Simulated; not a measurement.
Chalcopyrite AgGaSe₂: cohesive energy by level of theory

No measured value is used here.

```tsv
level (code)	value (eV/atom)	cell (Å³/atom)
LDA	3.93	23.46
BLYP	2.65	27.50
PBE	3.05	25.73
rVV10	?	26.01
r²SCAN	3.23	24.87
r²SCAN+rVV10	?	24.47
HSE06	3.03	25.13
```

Question: What belongs in the gaps?

Answer: 
- rVV10, value (eV/atom): 3.29
- r²SCAN+rVV10, value (eV/atom): 3.42

BLYP: the cell is over a tenth larger than the published one (the phase is the same chalcopyrite as in the other rows; BLYP tends to give too large cells for solids). Each level is taken at its own relaxed cell. Cutoffs and k meshes differ between the levels. The program's density-functional and Hartree–Fock values are scalar-relativistic unless marked +SOC, with PAW data made under PBE.
